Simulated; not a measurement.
Consider the isomerisation: `O/C=N/CF` → `FC1NCO1`.

Calculated with an electronic-structure code (gas phase, PBE0-D4/def2-TZVP geometries, no zero-point term in ΔE). CCSD(T)/CBS adds triple-zeta CCSD(T) − MP2 to the extrapolated MP2 energy (def2 sets, frozen cores). Functionals use def2-TZVPP. B3LYP here is the variant with VWN-RPA as its local correlation; programs differ in this. HSE06 is defined as in plane-wave codes. One conformer a species, not always the lowest.

(1) Is it downhill or uphill in electronic energy at CCSD(T)/CBS, and by how much? (Estimate.)

(2) What do these levels give: LDA (SPW92), r2SCAN0-D4, CAM-B3LYP-D4, ωB97M-V, PBE-QIDH, PBE0, B3LYP, HSE06, BHLYP, CCSD(T)/def2-SVP, SCS-MP2/def2-TZVPP, HF/def2-QZVPP? (An estimate is asked.)

(3) What do rigid-rotor, harmonic-oscillator terms from PBE0-D4/def2-TZVP frequencies (298.15 K, 1 bar) make of the CCSD(T)/CBS value? (Best estimate.)

Largest T1 diagnostic among the species: 0.013.

Results:

(1) The program gave: Uphill: ΔE = +18.2 kcal/mol.

(2) The program gave: LDA (SPW92) 15.9, r2SCAN0-D4 17.4, CAM-B3LYP-D4 19.3, ωB97M-V 17.2, PBE-QIDH 15.8, PBE0 16.7, B3LYP 21.8, HSE06 16.6, BHLYP 19.5, CCSD(T)/def2-SVP 19.0, SCS-MP2/def2-TZVPP 18.2, HF/def2-QZVPP 19.4 kcal/mol.

(3) The calculation gave: ΔZPE = +0.8 kcal/mol, ΔH = +18.5 kcal/mol, ΔS = -15 J/(mol·K), ΔG = +19.6 kcal/mol.

From PBE to PBE0 (25 % exact exchange), in def2-TZVPP and without D4, ΔE moves by −2.4 kcal/mol. At CCSD(T), def2-SVP lies +0.7 kcal/mol from the extrapolated value and def2-TZVPP −0.3 kcal/mol. Leaving LDA and LC-ωPBE aside and taking each functional with its dispersion term where it has one, the values, not all of them listed here, spread over 8.1 kcal/mol, from ωB97X-V to BLYP-D4. LDA lies −3.2 kcal/mol from PBE without D4.

Wall times of runs on species here (9 atoms): BLYP-D4/def2-TZVPP single point (2 runs), 2.3 to 2.7 s each; CAM-B3LYP-D4/def2-TZVPP single point (2 runs), 3.6 to 4.4 s each; CCSD(T)/def2-SVP single point (2 runs), 5.5 to 7 s each; B97M-V/def2-TZVPP single point (2 runs), 11 to 13 s each; MP2/def2-QZVPP single point (2 runs), 23 to 31 s each; CCSD(T)/def2-TZVPP single point (2 runs), 2.3 to 2.9 min each. They ran on 2 threads of Arm Neoverse V1. The hosts were shared, and the program was a development build.
